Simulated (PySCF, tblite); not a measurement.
# AlH3− (doublet): changes of charge

Aim: compute the changes of charge of AlH3− (doublet) (`[AlH3-]`).

Programs: tblite 0.8.0 and PySCF 2.14.0, with routines of our own; each step states its level. All values are computed. Atoms count from 0.

### Step 1. The starting structure

4 atoms, charge -1, multiplicity 2; geometry from: start built from the parent or by distance geometry.

### Step 2. Geometry optimisation with GFN2-xTB

Job settings and geometry (Å):

```
{"job": {"kind": "relax", "xc": "GFN2-xTB", "basis": "xTB"}, "charge": -1, "multiplicity": 2}
Al     0.024900    -0.025100     0.390500
H     -0.939900    -1.175300    -0.157300
H     -0.562700     1.364900    -0.123800
H      1.498200    -0.155000    -0.155100
```

On the command line:

```bash
> OMP_NUM_THREADS=1 python redox_run.py task.json out
```

This one command runs all jobs of the session in turn.

The log of the run:

```text
step      E/eV     max force
  0     -73.81595    2.063
  1     -73.89415    1.741
  2     -74.05420    0.239
  3     -74.05794    0.081
  4     -74.05816    0.075
  5     -74.05910    0.071
  6     -74.05976    0.070
  7     -74.06016    0.053
  8     -74.06030    0.048
  9     -74.06042    0.040
 10     -74.06058    0.037
 11     -74.06071    0.038
 12     -74.06079    0.035
 13     -74.06086    0.035
 14     -74.06095    0.036
 15     -74.06105    0.031
 16     -74.06112    0.017
 17     -74.06113    0.004
```

The steps of the relaxation:

```tsv
step	energy from step 0 (eV)	largest force (eV/Å)
0	0.0000	2.0632
1	-0.0782	1.7412
2	-0.2382	0.2392
3	-0.2420	0.0807
4	-0.2422	0.0752
5	-0.2431	0.0705
6	-0.2438	0.0698
7	-0.2442	0.0534
8	-0.2443	0.0480
9	-0.2445	0.0399
10	-0.2446	0.0375
11	-0.2448	0.0375
12	-0.2448	0.0355
13	-0.2449	0.0348
14	-0.2450	0.0355
15	-0.2451	0.0309
16	-0.2452	0.0171
17	-0.2452	0.0042
```

Distances of close pairs at the start and the end, largest changes first:

```tsv
bond	before (Å)	after (Å)	change (Å)
Al0–H3	1.576	1.683	+0.107
Al0–H2	1.594	1.683	+0.089
Al0–H1	1.598	1.683	+0.085
```

The end geometry stands in the next job.

### Step 3. Vibrational analysis with GFN2-xTB

Job settings and geometry (Å):

```
{"job": {"kind": "ir", "xc": "GFN2-xTB", "basis": "xTB"}, "charge": -1, "multiplicity": 2}
Al     0.010059    -0.008552     0.560016
H     -0.907361    -1.186305    -0.217193
H     -0.573731     1.391098    -0.169665
H      1.491500    -0.186695    -0.218865
```

The log of the run:

```text
mode    cm-1     km/mol
  1     527.7     53.83
  2     528.4     53.91
  3     871.3    572.00
  4    1075.7   1173.51
  5    1076.4   1173.47
  6    1146.5    267.37
ZPE 31.258  H(298)-E 42.602  G(298)-E -24.230 kJ/mol  S 224.16 J/(mol K)
```

The strongest bands and the atoms that carry them (share of the mass-weighted mode):

```tsv
cm⁻¹	km/mol	atoms
528	53.8	H2 53 %, H3 24 %, H1 21 %
528	53.9	H1 44 %, H3 42 %, H2 12 %
871	572.0	H1 31 %, H3 31 %, H2 31 %
1076	1173.5	H3 53 %, H1 40 %
1076	1173.5	H2 61 %, H1 23 %, H3 10 %
1146	267.4	H2 33 %, H1 32 %, H3 32 %
```

### Step 4. Optimising the geometry at PBE0-D3(BJ)/ma-def2-SVP

Job settings and geometry (Å):

```
{"job": {"xc": "PBE0", "basis": "ma-def2-SVP", "d3": "d3bj", "grid": 1, "kind": "geom"}, "charge": -1, "multiplicity": 2}
Al     0.010059    -0.008552     0.560016
H     -0.907361    -1.186305    -0.217193
H     -0.573731     1.391098    -0.169665
H      1.491500    -0.186695    -0.218865
```

The log of the run:

```text
step   0  E = -244.00048570  max force = 0.030147
step   1  E = -244.00764398  max force = 0.007822
step   2  E = -244.00859750  max force = 0.002347
step   3  E = -244.00869805  max force = 0.000341
step   4  E = -244.00870261  max force = 0.000213
optimisation converged
```

It took 2.1 s on 1 thread of Arm Neoverse V1, shared host.

Step by step:

```tsv
step	energy from step 0 (eV)	largest force component (eV/Å)
0	0.0000	1.5502
1	-0.1948	0.4022
2	-0.2207	0.1207
3	-0.2235	0.0175
4	-0.2236	0.0110
```

Close pairs (by a distance rule), those that changed most:

```tsv
bond	before (Å)	after (Å)	change (Å)
Al0–H3	1.683	1.636	-0.047
Al0–H1	1.683	1.637	-0.047
Al0–H2	1.683	1.637	-0.046
```

The final coordinates are the input of the step that follows.

```tsv
at the end point	value
point group (found at 0.08 Å tolerance)	C3v
rotational constants (GHz, main isotopes)	118.3, 117.8, 67.253
⟨S²⟩	0.752
```

### Step 5. Harmonic vibrations (AlH3− (doublet)): PBE0-D3(BJ)/ma-def2-SVP

Job settings and geometry (Å):

```
{"job": {"xc": "PBE0", "basis": "ma-def2-SVP", "d3": "d3bj", "grid": 2, "kind": "hessian"}, "charge": -1, "multiplicity": 2}
Al     0.052633    -0.004592     0.314013
H     -0.957413    -1.249802    -0.013939
H     -0.614367     1.455576    -0.004205
H      1.539835    -0.191752    -0.342122
```

The log of the run:

```text
coarse grid: 3488 points
cycle   1  E = -243.9524953442  dE = -2.921e-01  |g| = 1.206e-01  |ddm| = 1.180e+00
cycle   2  E = -243.9711425980  dE = -1.865e-02  |g| = 5.343e-02  |ddm| = 5.217e-01
cycle   3  E = -243.9744653566  dE = -3.323e-03  |g| = 8.337e-03  |ddm| = 1.369e-01
cycle   4  E = -243.9745578819  dE = -9.253e-05  |g| = 2.192e-03  |ddm| = 3.224e-02
cycle   5  E = -243.9745674006  dE = -9.519e-06  |g| = 4.543e-04  |ddm| = 1.210e-02
final grid: 28008 points
cycle   6  E = -244.0087023330  dE = -2.818e-06  |g| = 2.721e-04  |ddm| = 7.577e-03
cycle   7  E = -244.0087026129  dE = -2.799e-07  |g| = 1.147e-04  |ddm| = 2.494e-03
cycle   8  E = -244.0087026574  dE = -4.458e-08  |g| = 5.007e-05  |ddm| = 1.066e-03
cycle   9  E = -244.0087026706  dE = -1.312e-08  |g| = 1.238e-05  |ddm| = 7.851e-04
cycle  10  E = -244.0087026711  dE = -5.222e-10  |g| = 3.166e-06  |ddm| = 1.739e-04
cycle  11  E = -244.0087026711  dE = -1.569e-11  |g| = 6.644e-07  |ddm| = 1.671e-05
converged SCF energy = -244.0087026711

mode    cm-1
  1     547.1
  2     753.1
  3     754.7
  4    1712.6
  5    1713.9
  6    1729.1
ZPE 43.128  H(298)-E 54.050  G(298)-E -11.944 kJ/mol  S 221.34 J/(mol K)
```

Run time: 5.8 s. Hardware: 1 thread of Arm Neoverse V1, shared host.

Zero-point energy 43.13 kJ/mol (xTB gave 31.26).

### Step 6. Single point (AlH₃− (doublet)): B3LYP-D3(BJ)/ma-def2-TZVP

Geometry: PBE0-D3(BJ)/ma-def2-SVP.

Job settings and geometry (Å):

```
{"job": {"kind": "sp", "xc": "B3LYP", "basis": "ma-def2-TZVP", "d3": "d3bj", "grid": 2}, "charge": -1, "multiplicity": 2}
Al     0.052633    -0.004592     0.314013
H     -0.957413    -1.249802    -0.013939
H     -0.614367     1.455576    -0.004205
H      1.539835    -0.191752    -0.342122
```

The log of the run:

```text
coarse grid: 3488 points
cycle   1  E = -244.2244396056  dE = -2.807e-01  |g| = 1.351e-01  |ddm| = 1.057e+00
cycle   2  E = -244.2432912019  dE = -1.885e-02  |g| = 7.340e-02  |ddm| = 5.855e-01
cycle   3  E = -244.2498161730  dE = -6.525e-03  |g| = 1.768e-02  |ddm| = 1.841e-01
cycle   4  E = -244.2499979196  dE = -1.817e-04  |g| = 3.821e-03  |ddm| = 3.586e-02
cycle   5  E = -244.2500089297  dE = -1.101e-05  |g| = 6.398e-04  |ddm| = 1.463e-02
cycle   6  E = -244.2500097210  dE = -7.913e-07  |g| = 1.741e-04  |ddm| = 4.576e-03
final grid: 28008 points
cycle   7  E = -244.2484061522  dE = -6.902e-06  |g| = 8.964e-04  |ddm| = 1.389e-02
cycle   8  E = -244.2484066695  dE = -5.173e-07  |g| = 4.277e-04  |ddm| = 3.214e-03
cycle   9  E = -244.2484067295  dE = -5.999e-08  |g| = 5.318e-05  |ddm| = 7.874e-04
cycle  10  E = -244.2484067461  dE = -1.667e-08  |g| = 1.196e-05  |ddm| = 8.063e-04
cycle  11  E = -244.2484067464  dE = -2.491e-10  |g| = 4.860e-06  |ddm| = 8.050e-05
converged SCF energy = -244.2484067464
```

Run time: 1.3 s. Hardware: 1 thread of Arm Neoverse V1, shared host.

Orbitals, density, ELF and potential are computed afterwards from the orbital file.

Frontier orbitals at B3LYP/ma-def2-TZVP (alpha spin), with the share of their density that lies nearest to each atom:

```tsv
orbital	energy (eV)	lies on
HOMO	1.03	Al0 57 %; H1, H2, H3 about 14 % each
LUMO	2.82	H1, H2, H3 about 31 % each; Al0 8 %
```

ELF in a plane through or near 3 of the atoms.

Ten even steps from ' ' (0.00) to '@' (1.00):
```
                                                        
                                                        
                ..--++++++==..                          
              --##@@@@@@@@@@##--                        
            ==%%@@@@@@@@@@@@@@++..                      
          ..**@@@@@@@@@@@@@@@@**..                      
          ..**@@@@@@@@@@@@@@@@++..    ..::::..          
          ..==%%@@@@@@@@@@@@##--::--**%%%%%%##::        
              ::++%%@@@@**::  ..==%%@@@@@@@@@@##::      
                ..::::..  --==  ++@@@@@@@@@@@@@@++      
              ..--==++::..--==..**@@@@@@@@@@@@@@**..    
          ..==##@@@@@@@@##::  ..##@@@@@@@@@@@@%%==      
          ==%%@@@@@@@@@@@@@@==::--##@@@@@@@@@@++..      
          ++@@@@@@@@@@@@@@@@**::..::==**##**==..        
          ==%%@@@@@@@@@@@@@@**..                        
          ::**@@@@@@@@@@@@@@++..                        
            ..==##@@@@@@@@##::                          
                ..::----::..                            
                                                        
                                                        
```
The map spans 8.3 Å across and 8.0 Å up, centred on the molecule. Atoms in the plane (x, y in Å): H1 (-0.7, 1.4), H2 (-0.9, -1.3), H3 (1.6, -0.1).

log10 of the density (e/Å³) in the same plane.

Ten even steps from '0' (-4.0) to '9' (0.4):
```
0000000000111111000000000000
0000000112222221110000000000
0000012233344333221100000000
1000123344555544322111000000
1111133456666655433222110000
1111234556777765543332211000
1111234567899876555444322100
1111234567899877666655432210
0001234567788877777766543210
0001234556778998888887643221
0011234566778998889987643321
0011244567888877788876543211
0012245678998876666665543210
0011245668898766555554432100
0001234566777655444333221000
0001234456666554433322210000
0000123344554443322111100000
0000012233333322211000000000
0000001112222211100000000000
0000000000000000000000000000
```
The map spans 8.3 Å across and 8.0 Å up, centred on the molecule. Atoms in the plane (x, y in Å): H1 (-0.7, 1.4), H2 (-0.9, -1.3), H3 (1.6, -0.1).

On the surface of density 0.002 e/bohr³ the electrostatic potential runs from -5.15 to -4.45 V.

The spin density lies nearest to Al0 59 %; H1, H2, H3 about 14 % each.

### Step 7. Single point (AlH3): B3LYP-D3(BJ)/ma-def2-TZVP

Geometry: PBE0-D3(BJ)/ma-def2-SVP, that of another charge or spin state.

Job settings and geometry (Å):

```
{"job": {"kind": "sp", "xc": "B3LYP", "basis": "ma-def2-TZVP", "d3": "d3bj", "grid": 2}, "charge": 0, "multiplicity": 1}
Al     0.052633    -0.004592     0.314013
H     -0.957413    -1.249802    -0.013939
H     -0.614367     1.455576    -0.004205
H      1.539835    -0.191752    -0.342122
```

The log of the run:

```text
coarse grid: 3488 points
cycle   1  E = -244.2036493416  dE = -2.599e-01  |g| = 1.939e-01  |ddm| = 1.374e+00
cycle   2  E = -244.2120425777  dE = -8.393e-03  |g| = 1.291e-01  |ddm| = 3.239e-01
cycle   3  E = -244.2172326908  dE = -5.190e-03  |g| = 9.023e-03  |ddm| = 1.369e-01
cycle   4  E = -244.2172448255  dE = -1.213e-05  |g| = 1.703e-03  |ddm| = 6.565e-03
cycle   5  E = -244.2172459436  dE = -1.118e-06  |g| = 2.710e-04  |ddm| = 1.992e-03
final grid: 28008 points
cycle   6  E = -244.2155537103  dE = -1.359e-06  |g| = 1.252e-03  |ddm| = 5.250e-03
cycle   7  E = -244.2155537813  dE = -7.100e-08  |g| = 7.329e-04  |ddm| = 9.035e-04
cycle   8  E = -244.2155538187  dE = -3.746e-08  |g| = 1.553e-05  |ddm| = 3.300e-04
cycle   9  E = -244.2155538188  dE = -6.997e-11  |g| = 6.300e-06  |ddm| = 2.794e-05
converged SCF energy = -244.2155538188
```

Wall time 0.35 s (1 thread of Arm Neoverse V1, shared host).

### Step 8. Optimising the geometry with GFN2-xTB

This step treats AlH₃, `[AlH3]`.

Job settings and geometry (Å):

```
{"job": {"kind": "relax", "xc": "GFN2-xTB", "basis": "xTB"}, "charge": 0, "multiplicity": 1}
Al     0.068900    -0.010700     0.308700
H     -0.968100    -1.241100    -0.037000
H     -0.596900     1.448000    -0.001000
H      1.537300    -0.177100    -0.362700
```

The log of the run:

```text
step      E/eV     max force
  0     -69.79962    2.680
  1     -69.93738    2.378
  2     -70.36134    0.754
  3     -70.40254    0.381
  4     -70.40873    0.297
  5     -70.41539    0.164
  6     -70.41744    0.099
  7     -70.41801    0.058
  8     -70.41809    0.027
  9     -70.41812    0.015
 10     -70.41813    0.016
 11     -70.41815    0.018
 12     -70.41818    0.019
 13     -70.41819    0.011
 14     -70.41820    0.002
```

The steps of the relaxation:

```tsv
step	energy from step 0 (eV)	largest force (eV/Å)
0	0.0000	2.6796
1	-0.1378	2.3784
2	-0.5617	0.7539
3	-0.6029	0.3811
4	-0.6091	0.2971
5	-0.6158	0.1644
6	-0.6178	0.0990
7	-0.6184	0.0585
8	-0.6185	0.0273
9	-0.6185	0.0151
10	-0.6185	0.0157
11	-0.6185	0.0176
12	-0.6186	0.0191
13	-0.6186	0.0106
14	-0.6186	0.0022
```

Distances of close pairs at the start and the end, largest changes first:

```tsv
bond	before (Å)	after (Å)	change (Å)
Al0–H1	1.646	1.553	-0.093
Al0–H2	1.633	1.553	-0.080
Al0–H3	1.623	1.553	-0.070
```

The final coordinates are the input of the step that follows.

### Step 9. Harmonic vibrations with GFN2-xTB

Job settings and geometry (Å):

```
{"job": {"kind": "ir", "xc": "GFN2-xTB", "basis": "xTB"}, "charge": 0, "multiplicity": 1}
Al     0.010173     0.004793    -0.023134
H     -0.925416    -1.230853     0.072402
H     -0.577580     1.436112     0.109066
H      1.533980    -0.191076    -0.250296
```

The log of the run:

```text
mode    cm-1     km/mol
  1     765.4    226.54
  2     765.5    226.55
  3     767.5    227.43
  4    1734.5      0.09
  5    1763.4    391.05
  6    1764.0    390.53
ZPE 45.221  H(298)-E 55.849  G(298)-E -5.850 kJ/mol  S 206.94 J/(mol K)
```

Which atoms move in the most intense modes:

```tsv
cm⁻¹	km/mol	atoms
765	226.5	H2 52 %, H1 42 %
766	226.6	H3 63 %, H1 21 %, H2 11 %
768	227.4	H3 30 %, H1 30 %, H2 30 %, Al0 10 %
1734	0.1	H3 34 %, H2 33 %, H1 32 %
1763	391.1	H3 59 %, H2 29 %
1764	390.5	H1 58 %, H2 34 %
```

### Step 10. Relaxing the molecule at PBE0-D3(BJ)/ma-def2-SVP

This step treats AlH3, `[AlH3]`.

Job settings and geometry (Å):

```
{"job": {"xc": "PBE0", "basis": "ma-def2-SVP", "d3": "d3bj", "grid": 1, "kind": "geom"}, "charge": 0, "multiplicity": 1}
Al     0.010173     0.004793    -0.023134
H     -0.925416    -1.230853     0.072402
H     -0.577580     1.436112     0.109066
H      1.533980    -0.191076    -0.250296
```

The log of the run:

```text
step   0  E = -243.99243606  max force = 0.010580
step   1  E = -243.99343019  max force = 0.003257
step   2  E = -243.99354974  max force = 0.000237
step   3  E = -243.99355070  max force = 0.000026
optimisation converged
```

Wall time 0.91 s (1 thread of Arm Neoverse V1, shared host).

Relaxation path:

```tsv
step	energy from step 0 (eV)	largest force component (eV/Å)
0	0.0000	0.5440
1	-0.0271	0.1675
2	-0.0303	0.0122
3	-0.0303	0.0013
```

Close pairs (by a distance rule), those that changed most:

```tsv
bond	before (Å)	after (Å)	change (Å)
Al0–H1	1.553	1.590	+0.037
Al0–H2	1.553	1.590	+0.037
Al0–H3	1.553	1.590	+0.037
```

The final coordinates are the input of the step that follows.

```tsv
at the end point	value
point group (found at 0.08 Å tolerance)	D3h
rotational constants (GHz, main isotopes)	132.2, 132.2, 66.105
dipole moment (D)	0.00
```

### Step 11. Harmonic vibrations (AlH₃, [AlH3]): PBE0-D3(BJ)/ma-def2-SVP

Job settings and geometry (Å):

```
{"job": {"xc": "PBE0", "basis": "ma-def2-SVP", "d3": "d3bj", "grid": 2, "kind": "hessian"}, "charge": 0, "multiplicity": 1}
Al     0.010115     0.004634    -0.022971
H     -0.948515    -1.259702     0.082243
H     -0.591662     1.471270     0.101120
H      1.570596    -0.197551    -0.252309
```

The log of the run:

```text
coarse grid: 3488 points
cycle   1  E = -243.9534129049  dE = -2.681e-01  |g| = 1.280e-01  |ddm| = 1.593e+00
cycle   2  E = -243.9590058397  dE = -5.593e-03  |g| = 3.952e-02  |ddm| = 2.323e-01
cycle   3  E = -243.9596442554  dE = -6.384e-04  |g| = 4.838e-03  |ddm| = 8.432e-02
cycle   4  E = -243.9596530356  dE = -8.780e-06  |g| = 4.344e-04  |ddm| = 9.588e-03
final grid: 28008 points
cycle   5  E = -243.9935470757  dE = -7.624e-07  |g| = 1.535e-04  |ddm| = 2.991e-03
cycle   6  E = -243.9935470845  dE = -8.819e-09  |g| = 4.355e-05  |ddm| = 4.111e-04
cycle   7  E = -243.9935470854  dE = -8.949e-10  |g| = 9.631e-06  |ddm| = 1.062e-04
cycle   8  E = -243.9935470855  dE = -3.382e-11  |g| = 5.625e-07  |ddm| = 2.002e-05
converged SCF energy = -243.9935470855

mode    cm-1
  1     707.7
  2     790.2
  3     790.2
  4    1934.6
  5    1942.2
  6    1942.2
ZPE 48.492  H(298)-E 59.128  G(298)-E -2.761 kJ/mol  S 207.58 J/(mol K)
```

It took 2.9 s on 1 thread of Arm Neoverse V1, shared host.

Zero-point energy 48.49 kJ/mol (xTB gave 45.22).

### Step 12. Single point (AlH3− (doublet)): B3LYP-D3(BJ)/ma-def2-TZVP

Geometry: PBE0-D3(BJ)/ma-def2-SVP, that of another charge or spin state.

Job settings and geometry (Å):

```
{"job": {"kind": "sp", "xc": "B3LYP", "basis": "ma-def2-TZVP", "d3": "d3bj", "grid": 2}, "charge": -1, "multiplicity": 2}
Al     0.010115     0.004634    -0.022971
H     -0.948515    -1.259702     0.082243
H     -0.591662     1.471270     0.101120
H      1.570596    -0.197551    -0.252309
```

The log of the run:

```text
coarse grid: 3488 points
cycle   1  E = -244.2202533808  dE = -2.527e-01  |g| = 1.301e-01  |ddm| = 1.067e+00
cycle   2  E = -244.2382745435  dE = -1.802e-02  |g| = 8.239e-02  |ddm| = 6.021e-01
cycle   3  E = -244.2463642619  dE = -8.090e-03  |g| = 1.939e-02  |ddm| = 2.025e-01
cycle   4  E = -244.2465742582  dE = -2.100e-04  |g| = 4.233e-03  |ddm| = 3.992e-02
cycle   5  E = -244.2465958493  dE = -2.159e-05  |g| = 1.291e-03  |ddm| = 1.676e-02
cycle   6  E = -244.2465989103  dE = -3.061e-06  |g| = 1.971e-04  |ddm| = 6.055e-03
final grid: 28008 points
cycle   7  E = -244.2451233043  dE = -3.042e-05  |g| = 1.388e-03  |ddm| = 3.038e-02
cycle   8  E = -244.2451270419  dE = -3.738e-06  |g| = 5.379e-04  |ddm| = 7.532e-03
cycle   9  E = -244.2451277967  dE = -7.548e-07  |g| = 3.695e-04  |ddm| = 3.829e-03
cycle  10  E = -244.2451279640  dE = -1.673e-07  |g| = 1.206e-04  |ddm| = 1.049e-03
cycle  11  E = -244.2451280110  dE = -4.699e-08  |g| = 1.131e-05  |ddm| = 1.215e-03
cycle  12  E = -244.2451280113  dE = -3.147e-10  |g| = 1.861e-06  |ddm| = 4.997e-05
converged SCF energy = -244.2451280113
```

Wall time 0.76 s (1 thread of Arm Neoverse V1, shared host).

### Step 13. Single point (AlH3, [AlH3]): B3LYP-D3(BJ)/ma-def2-TZVP

Geometry: PBE0-D3(BJ)/ma-def2-SVP.

Job settings and geometry (Å):

```
{"job": {"kind": "sp", "xc": "B3LYP", "basis": "ma-def2-TZVP", "d3": "d3bj", "grid": 2}, "charge": 0, "multiplicity": 1}
Al     0.010115     0.004634    -0.022971
H     -0.948515    -1.259702     0.082243
H     -0.591662     1.471270     0.101120
H      1.570596    -0.197551    -0.252309
```

The log of the run:

```text
coarse grid: 3488 points
cycle   1  E = -244.2284739011  dE = -2.609e-01  |g| = 1.627e-01  |ddm| = 1.360e+00
cycle   2  E = -244.2350495405  dE = -6.576e-03  |g| = 8.575e-02  |ddm| = 2.347e-01
cycle   3  E = -244.2363724432  dE = -1.323e-03  |g| = 1.144e-02  |ddm| = 7.941e-02
cycle   4  E = -244.2363869132  dE = -1.447e-05  |g| = 1.143e-03  |ddm| = 6.458e-03
cycle   5  E = -244.2363873865  dE = -4.733e-07  |g| = 1.400e-04  |ddm| = 1.822e-03
final grid: 28008 points
cycle   6  E = -244.2344795591  dE = -7.601e-07  |g| = 1.031e-03  |ddm| = 4.245e-03
cycle   7  E = -244.2344795979  dE = -3.878e-08  |g| = 5.547e-04  |ddm| = 4.812e-04
cycle   8  E = -244.2344796146  dE = -1.668e-08  |g| = 1.533e-05  |ddm| = 1.555e-04
cycle   9  E = -244.2344796147  dE = -6.531e-11  |g| = 2.724e-06  |ddm| = 2.754e-05
converged SCF energy = -244.2344796147
```

Wall time 0.89 s (1 thread of Arm Neoverse V1, shared host).

### Step 14. Single point (AlH₃ (triplet)): B3LYP-D3(BJ)/ma-def2-TZVP

Geometry: PBE0-D3(BJ)/ma-def2-SVP, that of another charge or spin state.

Job settings and geometry (Å):

```
{"job": {"kind": "sp", "xc": "B3LYP", "basis": "ma-def2-TZVP", "d3": "d3bj", "grid": 2}, "charge": 0, "multiplicity": 3}
Al     0.052633    -0.004592     0.314013
H     -0.957413    -1.249802    -0.013939
H     -0.614367     1.455576    -0.004205
H      1.539835    -0.191752    -0.342122
```

The log of the run:

```text
coarse grid: 3488 points
cycle   1  E = -244.0564455082  dE = -1.127e-01  |g| = 1.232e-01  |ddm| = 1.062e+00
cycle   2  E = -243.9665031681  dE =  8.994e-02  |g| = 2.790e-01  |ddm| = 5.693e-01
cycle   3  E = -244.0677002675  dE = -1.012e-01  |g| = 6.852e-02  |ddm| = 5.270e-01
cycle   4  E = -244.0712549719  dE = -3.555e-03  |g| = 3.935e-02  |ddm| = 7.224e-02
cycle   5  E = -244.0719079960  dE = -6.530e-04  |g| = 3.232e-02  |ddm| = 6.423e-02
cycle   6  E = -244.0731408049  dE = -1.233e-03  |g| = 1.290e-02  |ddm| = 5.179e-02
cycle   7  E = -244.0733877105  dE = -2.469e-04  |g| = 4.934e-03  |ddm| = 2.768e-02
cycle   8  E = -244.0734261891  dE = -3.848e-05  |g| = 4.565e-03  |ddm| = 1.105e-02
cycle   9  E = -244.0734635824  dE = -3.739e-05  |g| = 4.791e-03  |ddm| = 1.189e-02
cycle  10  E = -244.0734441322  dE =  1.945e-05  |g| = 4.680e-03  |ddm| = 6.090e-03
cycle  11  E = -244.0732407008  dE =  2.034e-04  |g| = 5.542e-03  |ddm| = 7.627e-02
cycle  12  E = -244.0732185482  dE =  2.215e-05  |g| = 5.533e-03  |ddm| = 2.537e-02
cycle  13  E = -244.0732559533  dE = -3.741e-05  |g| = 1.775e-03  |ddm| = 8.966e-03
cycle  14  E = -244.0732611590  dE = -5.206e-06  |g| = 7.272e-04  |ddm| = 2.139e-02
final grid: 28008 points
cycle  15  E = -244.0714587543  dE = -2.111e-06  |g| = 1.062e-03  |ddm| = 4.613e-03
cycle  16  E = -244.0714570452  dE =  1.709e-06  |g| = 2.108e-03  |ddm| = 4.422e-03
cycle  17  E = -244.0714611926  dE = -4.147e-06  |g| = 4.709e-04  |ddm| = 2.157e-03
cycle  18  E = -244.0714619227  dE = -7.302e-07  |g| = 8.559e-04  |ddm| = 1.787e-03
cycle  19  E = -244.0714593457  dE =  2.577e-06  |g| = 6.246e-04  |ddm| = 4.455e-03
cycle  20  E = -244.0714561534  dE =  3.192e-06  |g| = 1.391e-04  |ddm| = 1.087e-02
cycle  21  E = -244.0714561479  dE =  5.461e-09  |g| = 1.059e-04  |ddm| = 2.164e-04
cycle  22  E = -244.0714560747  dE =  7.324e-08  |g| = 3.953e-05  |ddm| = 1.778e-03
cycle  23  E = -244.0714560757  dE = -1.003e-09  |g| = 9.788e-06  |ddm| = 3.261e-04
converged SCF energy = -244.0714560757
```

Wall time 1.1 s (1 thread of Arm Neoverse V1, shared host).

(Continued in part 2 of 3.)
